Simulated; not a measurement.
The same path of H4Si + HS (7 atoms, charge 0, multiplicity 2) was run twice with different band settings. Lost on the way: H1–Si2. Made: H1–S3.

Level of theory: UKS B3LYP-D4/def2-mTZVP.

Relaxed end points:

```xyz
7
Properties=species:S:1:pos:R:3
H 0.126 -0.155 -0.389
Si -0.314 -0.369 1.020
S 0.873 0.263 -2.686
H -0.485 -1.821 1.251
H -1.599 0.337 1.232
H 0.718 0.176 1.932
H 0.680 1.568 -2.359
```

```xyz
7
Properties=species:S:1:pos:R:3
H 0.437 -0.031 -1.341
Si -0.396 -0.406 1.281
S 0.839 0.260 -2.610
H -0.554 -1.868 1.464
H -1.683 0.308 1.454
H 0.657 0.146 2.165
H 0.698 1.591 -2.412
```

Common settings: movable images 7; climbing image yes; spring 5.0 eV/Å²; optimiser quadratic models (default); start path through a guess of the saddle point; iteration limit 60; end points relaxed.

| run | force threshold |
| --- | --- |
| 1 | 0.05 eV/Å |
| 2 | 0.2 eV/Å |

Task: What does each run give, and how far can it be trusted?

Result: Run 1: converged after 7 iterations, highest image 0.229 eV above the first end. A vibrational analysis at the climbing image gives one clearly imaginary mode, 384i cm⁻¹, and a faint second one (40i cm⁻¹) that may be numerical noise or a soft torsion: probably a first-order saddle point.
Run 2: converged after 6 iterations, highest image 0.229 eV above the first end. The threshold of 0.2 eV/Å is loose, so the images may lie well off the minimum-energy path. Another band between the same ends (7 images) ends at a top of the same energy, where a vibrational analysis finds 1 clearly imaginary mode.

Wall time of the runs: B3LYP-D4/def2-mTZVP relaxation (2 runs, 7 atoms), 3 to 6.4 s each; B3LYP-D4/def2-mTZVP vibrational analysis, 27 s; B3LYP-D4/def2-mTZVP path search (2 runs, 7 atoms), 55 to 62 s each. They ran on 2 threads of Arm Neoverse V2. Launch command: `dft run input.yaml --threads 2 --pin off --max-ram 3072MiB --backend cpu --events-out ev --progress --plain --runs-dir out`. This isn't a like-for-like benchmark. The hosts were shared with other jobs. The program was a development build.
